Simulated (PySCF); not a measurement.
PySCF input:

```python
from pyscf import gto, scf, dft

mol = gto.M(
    atom='''
    C     0.00340085    0.10411341    0.84463058
    C    -0.00316901    0.02839917   -0.68472531
    H    -0.87168362   -0.45775013    1.22954120
    H     0.88597729   -0.45133029    1.22167274
    H    -0.00176189   -0.97997600   -1.19312952
    H    -0.88238004    0.54379300   -1.10483906
    H     0.86845721    0.55018792   -1.11267697
    ''',
    basis='def2-tzvpd',
    charge=-1,
    spin=0,
    verbose=4,
)

mf = dft.RKS(mol, xc='m06l').density_fit(auxbasis='def2-universal-jkfit')
mf.grids.level = 4
mf.conv_tol = 1e-9
mf.max_cycle = 100
mf.max_memory = 1500
mf.kernel()
if not mf.converged:
    mf = mf.newton()
    mf.kernel(mf.make_rdm1())
mf.analyze()
```

Problem. What final total energy does it print?

Solution. -79.15344 Eh (M06-L/def2-TZVPD).

It need not be the lowest isomer of its formula. Whether it binds its extra electron was not tested at this geometry.
